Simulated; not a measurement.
# Interaction energy ladder

The pair of NH3 (SMILES N, atoms 1–4) and C2H4O (SMILES CC=O, atoms 5–11), both closed shells, in one local arrangement (a lower one may exist), relaxed at PBE0-D4/def2-TZVP:

N1  (0.217, -0.291, -2.146)
H2  (0.178, 0.441, -2.844)
H3  (0.102, -1.170, -2.635)
H4  (-0.589, -0.174, -1.538)
C5  (0.657, 0.135, 1.249)
C6  (-0.828, 0.211, 1.349)
O7  (-1.592, 0.126, 0.423)
H8  (1.087, 1.057, 1.656)
H9  (0.981, -0.017, 0.219)
H10  (1.016, -0.677, 1.891)
H11  (-1.229, 0.359, 2.376)
(Å)

Computed with an electronic-structure code (basis: def2-TZVPPD, with def2-QZVPPD for the basis limit); correlated methods freeze the cores. B3LYP uses VWN-RPA correlation. Extrapolation: Hartree–Fock as exp(−7.88 √X), correlation as X^−2.97. Interaction energies count from these two fragments, frozen as in the pair, with the counterpoise correction; negative means bound.

(1) What is the interaction energy by CCSD(T) at an estimated basis limit (MP2 extrapolated from triple and quadruple zeta, plus CCSD(T) − MP2 in triple zeta)? (To be estimated.)

(2) Which atoms make the shortest contact between the fragments?

No T1 diagnostic of these runs exceeds 0.015.

Answers

(1) The calculation gives: -3.92 kcal/mol. Hartree–Fock alone gives -1.80 kcal/mol at the basis limit. It counts from the two fragments frozen as in the pair.

The same quantity by other methods in triple zeta, and each one's difference from that estimate:
```json
{"method": "PBE-D4", "E_int (kcal/mol)": "-4.31", "difference": "-0.39"}
{"method": "revPBE-D4", "E_int (kcal/mol)": "-3.65", "difference": "0.27"}
{"method": "BLYP-D4", "E_int (kcal/mol)": "-3.81", "difference": "0.11"}
{"method": "r2SCAN-D4", "E_int (kcal/mol)": "-3.98", "difference": "-0.06"}
{"method": "B97M-V", "E_int (kcal/mol)": "-4.04", "difference": "-0.12"}
{"method": "PBE0-D4", "E_int (kcal/mol)": "-4.27", "difference": "-0.35"}
{"method": "B3LYP-D4", "E_int (kcal/mol)": "-4.08", "difference": "-0.16"}
{"method": "HSE06-D4", "E_int (kcal/mol)": "-4.25", "difference": "-0.33"}
{"method": "wB97X-V", "E_int (kcal/mol)": "-3.96", "difference": "-0.03"}
{"method": "wB97M-V", "E_int (kcal/mol)": "-3.96", "difference": "-0.03"}
{"method": "B2PLYP", "E_int (kcal/mol)": "-3.10", "difference": "0.82"}
{"method": "HF", "E_int (kcal/mol)": "-1.79", "difference": "2.13"}
{"method": "MP2", "E_int (kcal/mol)": "-3.51", "difference": "0.42"}
{"method": "CCSD", "E_int (kcal/mol)": "-3.22", "difference": "0.70"}
{"method": "CCSD(T)", "E_int (kcal/mol)": "-3.54", "difference": "0.38"}
```
Differences are method less estimate.

(2) H4 and O7, 2.22 Å apart.

Basis-set superposition shift (counterpoise-corrected less uncorrected): CCSD(T) 0.50; MP2 0.51; HF 0.07; PBE0-D4 0.10; wB97M-V 0.12 kcal/mol.

For scale, one of the runs: CCSD(T)/def2-TZVPPD, 270 basis functions, launched by `dft run in.yaml --threads 4 --pin off --events-out ev --progress --plain --max-ram 9574MiB`. Time: 3.1 min of wall clock on 4 CPU threads of an Arm Neoverse V1; the host was shared. Peak host memory: 7.3 GiB.
